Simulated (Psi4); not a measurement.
# AlNH3O (SMILES [NH2][Al][OH]) at UCAM-B3LYP/def2-SVPD

Aim: the vertical ionisation energy of AlNH3O at UCAM-B3LYP/def2-SVPD, from 2 runs. 

The results are computed with Psi4 1.11.

## (1) The molecule

The species is AlNH3O (6 atoms), meant as a doublet with charge 0. As SMILES, `[NH2][Al][OH]`. Geometry: relaxed at PBE0-D4/def2-TZVP. This is one conformer, not always the lowest.

Bond lengths: N1–Al2 1.769 Å, Al2–O3 1.705 Å, N1–H4 1.009 Å, N1–H5 1.006 Å, O3–H6 0.956 Å. Angles: N1–Al2–O3 116.1°, Al2–N1–H4 124.1°, Al2–N1–H5 125.0°, Al2–O3–H6 122.8°, H4–N1–H5 110.9°.

## (2) The energy at UCAM-B3LYP/def2-SVPD

Input file calc.inp:

```
memory 2200 MB

molecule mol {
  0 2
  N
  Al 1 1.769025
  O 2 1.705439 1 116.07671
  H 1 1.008658 2 124.12916 3 -0.00199
  H 1 1.006125 4 110.91983 2 179.99754
  H 3 0.95553 2 122.80363 1 -179.99891
  units angstrom
  symmetry c1
}

set basis def2-SVPD
set reference uks
set puream true
set e_convergence 1e-09
set d_convergence 1e-08
set scf_type pk
set dft_radial_points 99
set dft_spherical_points 590
set maxiter 100

result, w = energy("cam-b3lyp", return_wfn=True)
oeprop(w, "MULLIKEN_CHARGES", "MAYER_INDICES", "WIBERG_LOWDIN_INDICES", title="CAM-B3LYP")
```

On the command line:

```sh
$ psi4 -n 1 calc.inp calc.out
```

calc.out:

```text
[...]
  Running in c1 symmetry.
[...]
  Nuclear repulsion =   93.731226671658803
[...]
  Multiplicity = 2
[...]
  Nalpha       = 16
  Nbeta        = 15
[...]
    Number of basis functions: 91
[...]
   @UKS iter   1:  -373.62439964989954   -4.02837e-01   1.11332e-02 DIIS/ADIIS
[...]
   @UKS iter  13:  -374.05519589880089   -5.22959e-12   4.25372e-09 DIIS
[...]
   @S^2 Observed:                7.514074561E-01
[...]
    Orbital Energies [Eh]
    ---------------------
    Alpha Occupied:
       1A    -56.112189     2A    -19.199517     3A    -14.372507
       4A     -4.213104     5A     -2.770375     6A     -2.769456
       7A     -2.765485     8A     -1.041532     9A     -0.896226
      10A     -0.576509    11A     -0.544182    12A     -0.483639
      13A     -0.426962    14A     -0.397247    15A     -0.327652
      16A     -0.255405
    Alpha Virtual:
      17A      0.023497    18A      0.034890    19A      0.046779
      20A      0.088461    21A      0.099943    22A      0.110769
      23A      0.124091    24A      0.139481    25A      0.146066
[...]
  @UKS Final Energy:  -374.05519589880089
   => Energetics <=
    Nuclear Repulsion Energy =             93.7312266716588027
    One-Electron Energy =                -703.4789284323035190
    Two-Electron Energy =                 262.0166713895566204
    DFT Exchange-Correlation Energy =     -26.3241655277127222
    Empirical Dispersion Energy =           0.0000000000000000
    VV10 Nonlocal Energy =                  0.0000000000000000
    Total Energy =                       -374.0551958988008892
  UHF NO Occupations:
  HONO-2 :   14  A 1.9997983
  HONO-1 :   15  A 1.9996333
[...]
 Multipole Moments:
 ------------------------------------------------------------------------------------
     Multipole            Electronic (a.u.)      Nuclear  (a.u.)        Total (a.u.)
 ------------------------------------------------------------------------------------
 L = 1.  Multiply by 2.5417464519 to convert [e a0] to [Debye]
 Dipole X            :         -0.0000102            0.0000230            0.0000129
 Dipole Y            :          1.0979006           -0.7350636            0.3628370
 Dipole Z            :          2.3598138           -2.2901287            0.0696851
 Magnitude           :                                                    0.3694681
[...]
  Mulliken Charges: (a.u.)
   Center  Symbol    Alpha    Beta     Spin     Total
       1     N     3.42777  3.35248  0.07528  0.21975
       2    AL     6.59249  5.82342  0.76906  0.58409
       3     O     4.44397  4.25849  0.18548 -0.70247
       4     H     0.56784  0.55175  0.01609 -0.11959
       5     H     0.54683  0.56476 -0.01793 -0.11159
       6     H     0.42110  0.44909 -0.02799  0.12980
   Total alpha = 16.00000, Total beta = 15.00000, Total charge =  0.00000
  Mayer Bond Indices:
[...]
```

It took 25 s on 1 thread of Intel Xeon Platinum 8488C (Sapphire Rapids), shared host; peak memory 1.2 GiB.

## (3) The singlet cation: energy and forces at CAM-B3LYP/def2-SVPD

Input file alh3no.xyz:

```xyz
6
AlH3NO
N     -0.923900     0.240200    -0.760800
Al     0.595200     0.601300     0.070700
O      1.194100    -0.618500     1.101200
H     -1.434300    -0.623600    -0.657200
H     -1.394700     0.861600    -1.396800
H      2.005700    -0.525100     1.596800
```

Input file calc.py:

```python
import psi4

psi4.set_memory('2200 MB')
psi4.set_num_threads(1)
psi4.set_output_file('run.log', False)

with open('alh3no.xyz') as f:
    atoms = ''.join(f.readlines()[2:])
molecule = psi4.geometry('1 1\n' + atoms + 'symmetry c1')

psi4.set_options({
    'reference': 'rks',
    'puream': True,
    'e_convergence': 1e-09,
    'd_convergence': 1e-08,
    'scf_type': 'pk',
    'dft_radial_points': 99,
    'dft_spherical_points': 590,
})

E = psi4.gradient('cam-b3lyp/def2-SVPD', molecule=molecule)
print('gradient / Eh bohr^-1')
print(E.np.round(6))
```

On the command line:

```sh
$ python calc.py
```

run.log:

```text
[...]
  Running in c1 symmetry.
[...]
  Nuclear repulsion =   93.731213434316217
[...]
  Multiplicity = 1
[...]
  Nalpha       = 15
  Nbeta        = 15
[...]
    Number of basis functions: 91
[...]
   @RKS iter   1:  -373.34795450581470   -1.26392e-01   1.06550e-02 DIIS/ADIIS
[...]
   @RKS iter  12:  -373.75681618674218   -3.41061e-12   2.65932e-09 DIIS
[...]
    Orbital Energies [Eh]
    ---------------------
    Doubly Occupied:
       1A    -56.431220     2A    -19.443181     3A    -14.598746
       4A     -4.524937     5A     -3.082688     6A     -3.081540
       7A     -3.075312     8A     -1.272904     9A     -1.109671
      10A     -0.805062    11A     -0.754627    12A     -0.705236
      13A     -0.649560    14A     -0.625998    15A     -0.543343
[...]
  @RKS Final Energy:  -373.75681618674218
   => Energetics <=
    Nuclear Repulsion Energy =             93.7312134343162171
    One-Electron Energy =                -695.5599638029333391
    Two-Electron Energy =                 254.2282117993338488
    DFT Exchange-Correlation Energy =     -26.1562776174589757
    Empirical Dispersion Energy =           0.0000000000000000
    VV10 Nonlocal Energy =                  0.0000000000000000
    Total Energy =                       -373.7568161867421850
[...]
 Multipole Moments:
 ------------------------------------------------------------------------------------
     Multipole            Electronic (a.u.)      Nuclear  (a.u.)        Total (a.u.)
 ------------------------------------------------------------------------------------
 L = 1.  Multiply by 2.5417464519 to convert [e a0] to [Debye]
 Dipole X            :          2.7395126           -1.9880953            0.7514174
 Dipole Y            :          2.7819021           -1.1262401            1.6556621
 Dipole Z            :          0.4003933           -0.7510462           -0.3506529
 Magnitude           :                                                    1.8517026
[...]
  -Total Gradient:
     Atom            X                  Y                   Z
    ------   -----------------  -----------------  -----------------
       1       -0.025411404631    -0.032574672035    -0.000221523514
       2        0.036422952167     0.054567187938    -0.003745652834
       3       -0.003751218517    -0.036193584169     0.016157206590
       4       -0.001631664594     0.009738613641    -0.006116501989
       5        0.004649529447    -0.004174511867     0.005268230418
       6       -0.010248812609     0.008639031796    -0.011323140398
[...]
```

Standard output:

```text
gradient / Eh bohr^-1
[[-0.025411 -0.032575 -0.000222]
 [ 0.036423  0.054567 -0.003746]
 [-0.003751 -0.036194  0.016157]
 [-0.001632  0.009739 -0.006117]
 [ 0.00465  -0.004175  0.005268]
 [-0.010249  0.008639 -0.011323]]
```

Wall time 24 s (1 thread of Intel Xeon Platinum 8488C (Sapphire Rapids), shared host); peak memory 1.2 GiB.

## (4) Summary of results

At UCAM-B3LYP/def2-SVPD:

| quantity | value |
| --- | --- |
| doublet AlNH3O: total energy | -374.05520 Eh |
| doublet AlNH3O: dipole moment | 0.94 D |
| doublet AlNH3O: HOMO energy (highest over α and β) | -6.95 eV |
| doublet AlNH3O: LUMO energy (lowest over α and β) | -1.58 eV |
| doublet AlNH3O: ⟨S²⟩ | 0.751 |
| singlet cation: total energy | -373.75682 Eh |
| singlet cation: HOMO energy | -14.79 eV |
| singlet cation: LUMO energy | -9.18 eV |
| singlet cation: HOMO–LUMO gap | 5.60 eV |
| singlet cation: largest force on an atom | 3.379 eV/Å |
| vertical ionisation energy (to the singlet cation) | 8.119 eV |

In words: Removing an electron at fixed nuclei costs 8.12 eV (783 kJ/mol).
